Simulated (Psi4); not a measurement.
**CH2FP (SMILES [H]/P=C/F): levels of theory compared**

We compute a comparison of 6 runs (HF/def2-SVP, HF/aug-cc-pVDZ, PBE0/def2-SVP, CAM-B3LYP/6-311+G**, M11-L/aug-cc-pVDZ, MP2/6-311+G**) of CH2FP. 

Program for the calculation: Psi4 1.11.

2 further runs of the same task are left out: 1 that didn't finish, 1 set aside as unsound or not needed.

### Step 1. The structure to begin with

The species is CH2FP (5 atoms), meant as a singlet with charge 0. As SMILES, `[H]/P=C/F`. The coordinates come from a GFN2-xTB relaxation.

Bond lengths: F1–C2 1.340 Å, C2–P3 1.671 Å, C2–H4 1.082 Å, P3–H5 1.399 Å. Angles: F1–C2–P3 120.7°, F1–C2–H4 111.2°, P3–C2–H4 128.2°, C2–P3–H5 93.9°.

### Step 2. A single-point energy at HF/def2-SVP (run 1)

Contents of input.dat:

```
memory 1600 MB

molecule {
  0 1
  F
  C 1 1.340091
  P 2 1.671454 1 120.6913
  H 2 1.082292 1 111.15164 3 179.80151
  H 3 1.398664 2 93.88849 4 0.29745
  symmetry c1
}

set basis def2-SVP
set reference rhf
set puream true
set e_convergence 1e-09
set d_convergence 1e-08
set scf_type pk

energy_value, wavefunction = energy("hf", return_wfn=True)
oeprop(wavefunction, "DIPOLE", "LOWDIN_CHARGES", "MAYER_INDICES")
print_variables()
```

Started as:

```console
psi4 -i input.dat -o output.dat -n 1
```

output.dat:

```text
[...]
  Running in c1 symmetry.
[...]
  Nuclear repulsion =   94.204425608863801
[...]
  Multiplicity = 1
[...]
  Nalpha       = 16
  Nbeta        = 16
[...]
    Number of basis functions: 56
[...]
   @RHF iter   1:  -478.89409989862071   -5.33174e-01   4.27274e-03 DIIS/ADIIS
[...]
   @RHF iter  12:  -478.93217649902925   -2.78533e-12   4.64203e-09 DIIS
[...]
    Orbital Energies [Eh]
    ---------------------
    Doubly Occupied:
       1A    -79.919664     2A    -26.313436     3A    -11.361476
       4A     -7.493288     5A     -5.391504     6A     -5.390448
       7A     -5.390139     8A     -1.615245     9A     -0.985671
      10A     -0.814048    11A     -0.745082    12A     -0.700497
      13A     -0.649157    14A     -0.547215    15A     -0.418478
      16A     -0.361843
[...]
  @RHF Final Energy:  -478.93217649902925
   => Energetics <=
    Nuclear Repulsion Energy =             94.2044256088638008
    One-Electron Energy =                -850.0788219895812290
    Two-Electron Energy =                 276.9422198816881178
    Total Energy =                       -478.9321764990292536
[...]
 Multipole Moments:
 ------------------------------------------------------------------------------------
     Multipole            Electronic (a.u.)      Nuclear  (a.u.)        Total (a.u.)
 ------------------------------------------------------------------------------------
 L = 1.  Multiply by 2.5417464519 to convert [e a0] to [Debye]
 Dipole X            :         -0.0002355            0.0018615            0.0016261
 Dipole Y            :         -1.0485009            1.5204709            0.4719700
 Dipole Z            :         -2.1495049            2.8148422            0.6653373
 Magnitude           :                                                    0.8157402
[...]
```

It took 1.3 s on 1 thread of Intel Xeon 6975P-C (Granite Rapids), shared host; peak memory 0.2 GiB.

### Step 3. Energy and gradient at HF/aug-cc-pVDZ (run 2)

Contents of calc.dat:

```
memory 1.6 GB

molecule {
  0 1
  F     -0.458240    -1.544070     0.705910
  C     -0.281020    -0.366920     0.090480
  P      1.158080     0.468900     0.245900
  H     -1.159490    -0.086220    -0.475960
  H      0.740670     1.528300    -0.566320
  symmetry c1
}

set globals {
  basis aug-cc-pVDZ
  reference rhf
  puream true
  e_convergence 1e-09
  d_convergence 1e-08
  scf_type pk
}

e, wfn = gradient("hf", return_wfn=True)
oeprop(wfn, "LOWDIN_CHARGES", "MAYER_INDICES", "WIBERG_LOWDIN_INDICES")
```

Started as:

```console
psi4 calc.dat calc.out -n 1
```

calc.out:

```text
[...]
  Running in c1 symmetry.
[...]
  Nuclear repulsion =   94.204426183018128
[...]
  Multiplicity = 1
[...]
  Nalpha       = 16
  Nbeta        = 16
[...]
    Number of basis functions: 91
[...]
   @RHF iter   1:  -479.12933508991898   -5.65537e-01   2.68354e-03 DIIS/ADIIS
[...]
   @RHF iter  12:  -479.17171724827574   -4.88853e-12   5.41206e-09 DIIS
[...]
    Orbital Energies [Eh]
    ---------------------
    Doubly Occupied:
       1A    -79.958826     2A    -26.342429     3A    -11.369984
       4A     -7.502409     5A     -5.396009     6A     -5.394749
       7A     -5.394617     8A     -1.653090     9A     -0.998056
      10A     -0.820939    11A     -0.749682    12A     -0.706317
      13A     -0.653080    14A     -0.548512    15A     -0.420370
      16A     -0.363102
[...]
  @RHF Final Energy:  -479.17171724827574
   => Energetics <=
    Nuclear Repulsion Energy =             94.2044261830181284
    One-Electron Energy =                -850.2079421385063824
    Two-Electron Energy =                 276.8317987072125561
    Total Energy =                       -479.1717172482757405
[...]
  -Total Gradient:
     Atom            X                  Y                   Z
    ------   -----------------  -----------------  -----------------
       1       -0.000444388409    -0.008525536109     0.004810505446
       2       -0.002431213176     0.006875794720    -0.004815551249
       3        0.000911463124     0.008687591645    -0.004917325926
       4       -0.001035195479     0.000075770101    -0.000728623216
       5        0.002999333941    -0.007113620360     0.005650994946
[...]
```

Run time: 7.8 s. Hardware: 1 thread of Intel Xeon 6975P-C (Granite Rapids), shared host; peak memory 0.4 GiB.

Runs 3 to 5 aren't shown in full; the table further down has their settings and results.

### Step 4. A single-point energy at MP2/6-311+G(d,p) (sfX2C, Cholesky decomposition) (run 6)

Contents of ch2fp.xyz:

```xyz
5
CH2FP
F     -0.458240    -1.544070     0.705910
C     -0.281020    -0.366920     0.090480
P      1.158080     0.468900     0.245900
H     -1.159490    -0.086220    -0.475960
H      0.740670     1.528300    -0.566320
```

Contents of job.py:

```python
import psi4

psi4.set_memory(1600000000)
psi4.set_num_threads(1)
psi4.set_output_file('ch2fp.out', False)

with open('ch2fp.xyz') as f:
    atoms = ''.join(f.readlines()[2:])
geom = psi4.geometry('0 1\n' + atoms + '')

psi4.set_options({
    'basis': '6-311+G**',
    'scf_type': 'cd',
    'mp2_type': 'conv',
    'relativistic': 'x2c',
})

e, wfn = psi4.energy('mp2', return_wfn=True)
print(f'mp2 energy: {e:.10f} Eh')
for k, v in sorted(psi4.core.scalar_variables().items()):
    print(f'{k:45s} {v:18.10f}')
```

Started as:

```console
python job.py
```

ch2fp.out:

```text
[...]
  Running in c1 symmetry.
[...]
  Nuclear repulsion =   94.204426183018128
[...]
  Multiplicity = 1
[...]
  Nalpha       = 16
  Nbeta        = 16
[...]
    Number of basis functions: 86
[...]
    WARNING: The X2C and Dirac Hamiltonians have substatially different eigenvalues!
             This is probably caused by the recontraction of the basis set.
[...]
   @RHF iter   1:  -480.00187935650877   -6.00460e-01   3.91227e-03 ADIIS/DIIS
[...]
   @RHF iter  12:  -480.04903256171048   -5.05906e-12   5.11859e-09 DIIS
[...]
  @RHF Final Energy:  -480.04903256171048
   => Energetics <=
    Nuclear Repulsion Energy =             94.2044261830181284
    One-Electron Energy =                -851.5554168522257896
    Two-Electron Energy =                 277.3019581074972280
    Total Energy =                       -480.0490325617104759
[...]
 Multipole Moments:
 ------------------------------------------------------------------------------------
     Multipole            Electronic (a.u.)      Nuclear  (a.u.)        Total (a.u.)
 ------------------------------------------------------------------------------------
 L = 1.  Multiply by 2.5417464519 to convert [e a0] to [Debye]
 Dipole X            :          0.7273080           -1.0300698           -0.3027618
 Dipole Y            :         -1.8143871            2.3802850            0.5658978
 Dipole Z            :          1.4001536           -1.8730643           -0.4729107
 Magnitude           :                                                    0.7972137
[...]
	SCS-MP2 Total Energy (a.u.)        :  -480.67212408153091
	SOS-MP2 Total Energy (a.u.)        :  -480.61999530306048
	SCSN-MP2 Total Energy (a.u.)       :  -480.32427251203404
[...]
	SOS-PI-MP2 Total Energy (a.u.)     :  -480.71515575995215
[...]
	MP2 Total Energy (a.u.)            :  -480.68122118157993
[...]
```

Standard output:

```text
mp2 energy: -480.6812211816 Eh
CURRENT CORRELATION ENERGY                         -0.6321886199
CURRENT ENERGY                                   -480.6812211816
CURRENT REFERENCE ENERGY                         -480.0490325617
DD SOLVATION ENERGY                                 0.0000000000
HF KINETIC ENERGY                                 481.4600910467
HF POTENTIAL ENERGY                              -961.5091236084
HF TOTAL ENERGY                                  -480.0490325617
HF VIRIAL RATIO                                     1.9970692099
MP2 CORRELATION ENERGY                             -0.6321886199
MP2 DOUBLES ENERGY                                 -0.6321886199
MP2 OPPOSITE-SPIN CORRELATION ENERGY               -0.4758022845
MP2 SAME-SPIN CORRELATION ENERGY                   -0.1563863354
MP2 SINGLES ENERGY                                  0.0000000000
MP2 TOTAL ENERGY                                 -480.6812211816
NUCLEAR REPULSION ENERGY                           94.2044261830
ONE-ELECTRON ENERGY                              -851.5554168522
PCM POLARIZATION ENERGY                             0.0000000000
PE ENERGY                                           0.0000000000
SCF ITERATION ENERGY                             -480.0490325617
SCF ITERATIONS                                     12.0000000000
SCF TOTAL ENERGY                                 -480.0490325617
SCS(N)-MP2 CORRELATION ENERGY                      -0.2752399503
SCS(N)-MP2 TOTAL ENERGY                          -480.3242725120
SCS-MP2 CORRELATION ENERGY                         -0.6230915198
SCS-MP2 TOTAL ENERGY                             -480.6721240815
SCS-MP2-VDW CORRELATION ENERGY                     -0.6872200918
SCS-MP2-VDW TOTAL ENERGY                         -480.7362526535
SOS-MP2 CORRELATION ENERGY                         -0.5709627414
SOS-MP2 TOTAL ENERGY                             -480.6199953031
SOS-PI-MP2 CORRELATION ENERGY                      -0.6661231982
SOS-PI-MP2 TOTAL ENERGY                          -480.7151557600
TWO-ELECTRON ENERGY                               277.3019581075
```

Wall time 3.3 s (1 thread of Intel Xeon 6975P-C (Granite Rapids), shared host); peak memory 0.45 GiB.

### Step 5. Overview of the runs

```tsv
run	level	task	integration grid	energy (Eh)	dipole moment (D)	HOMO energy (eV)	LUMO energy (eV)	wall time
1	HF/def2-SVP	energy	–	-478.932176	2.07	-9.85	2.00	1.3 s
2	HF/aug-cc-pVDZ	gradient	–	-479.171717	1.88	-9.88	0.94	7.8 s
3	PBE0/def2-SVP	gradient	99 radial × 590 angular	-479.963746	1.78	-7.51	-1.59	6.3 s
4	CAM-B3LYP/6-311+G**	energy	99 radial × 590 angular	-480.464450	1.87	-8.93	-0.80	8.4 s
5	M11-L/aug-cc-pVDZ	gradient	75 radial × 302 angular	-480.389043	1.54	-6.82	-2.81	16 s
6	MP2/6-311+G** (sfX2C, Cholesky decomposition)	energy	–	-480.681221	–	-9.89	1.32	3.3 s
```

### Step 6. Summary of results

| quantity | value |
| --- | --- |
| run 6: total energy | -480.68122 Eh |
| run 6: HOMO energy (Hartree–Fock orbitals) | -9.89 eV |
| run 6: LUMO energy (Hartree–Fock orbitals) | 1.32 eV |
| run 6: HOMO–LUMO gap (Hartree–Fock orbitals) | 11.21 eV |
| run 6: correlation energy | -632.2 mEh |

In words: Over runs 1, 2, 3, 4, 5 the dipole moment (its size) runs from 1.54 D (M11-L/aug-cc-pVDZ) to 2.07 D (HF/def2-SVP). The two ends differ in method and basis. Over runs 1, 2, 3, 4, 5 the HOMO–LUMO gap runs from 4.02 eV (M11-L/aug-cc-pVDZ) to 11.85 eV (HF/def2-SVP). Totals of different functionals can't be ranked against each other. Some runs of one species differ in core potentials or relativity; totals across that change don't compare. All runs together took 43 s, the longest 16 s.
